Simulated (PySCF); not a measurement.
Molecule: SMILES CNC, C$_{2}$H$_{7}$N.

Atom-mapped SMILES (the numbers label the heavy atoms): `[CH3:1][NH:2][CH3:3]`. Each H is labelled by its parent atom.

Geometry PBE0-D3(BJ)/def2-SVP throughout; GIAO in PySCF 2.14, gas phase, one conformer, non-relativistic; equivalent atoms averaged; basis pcSseg-2.

Task: How do the absolute shieldings σ depend on the functional? (ppm; last column core-seconds on shared hosts with different chips, so compare them loosely)

Result: 
| functional | kind | C1/C3 | N2 | H(C1)/H(C3) | H(N2) | core-s |
| --- | --- | --- | --- | --- | --- | --- |
| HF | Hartree–Fock | 153.9 | 245.6 | 29.42 | 31.86 | 4 |
| LDA | LDA | 138.0 | 230.6 | 28.20 | 31.03 | 9.9 |
| PBE | GGA | 137.0 | 224.1 | 28.63 | 31.43 | 18 |
| BLYP | GGA | 131.8 | 216.5 | 28.77 | 31.61 | 14 |
| BP86 | GGA | 136.8 | 224.6 | 28.70 | 31.45 | 12 |
| OPBE | GGA | 143.3 | 229.8 | 28.75 | 31.39 | 14 |
| KT2 | GGA | 140.5 | 224.7 | 28.64 | 31.41 | 13 |
| KT3 | GGA | 139.7 | 221.5 | 28.84 | 31.53 | 14 |
| B97-D | GGA | 136.8 | 222.2 | 28.85 | 31.56 | 13 |
| B3LYP | global hybrid | 137.4 | 225.0 | 28.89 | 31.60 | 9 |
| PBE0 | global hybrid | 143.3 | 233.3 | 28.82 | 31.47 | 8.8 |
| mPW1PW91 | global hybrid | 142.7 | 232.5 | 28.89 | 31.51 | 8.8 |
| WP04 | global hybrid | 130.5 | 215.1 | 29.31 | 31.56 | 16 |
| B97-2 | global hybrid | 142.6 | 230.8 | 28.94 | 31.55 | 17 |
| BHandHLYP | global hybrid | 144.2 | 234.1 | 29.06 | 31.64 | 15 |
| CAM-B3LYP | range-separated hybrid | 141.7 | 232.4 | 28.87 | 31.56 | 19 |
| wB97X-D | range-separated hybrid | 143.7 | 235.2 | 28.96 | 31.56 | 19 |
| LC-wPBE | range-separated hybrid | 148.9 | 244.0 | 28.98 | 31.54 | 26 |

Task: Which nucleus moves most, in ppm?

Result: N2 (amine nitrogen): from 215.1 ppm with WP04 to 245.6 ppm with HF. The smallest spread is 0.83 ppm, at H(N2). Proton shifts span only some 12 ppm, so a few tenths of a ppm matter as much there as several ppm in carbon.

Hardware used for the timed runs behind this: one thread of Intel Xeon 6975P-C (where recorded). Some machines were shared with other jobs.
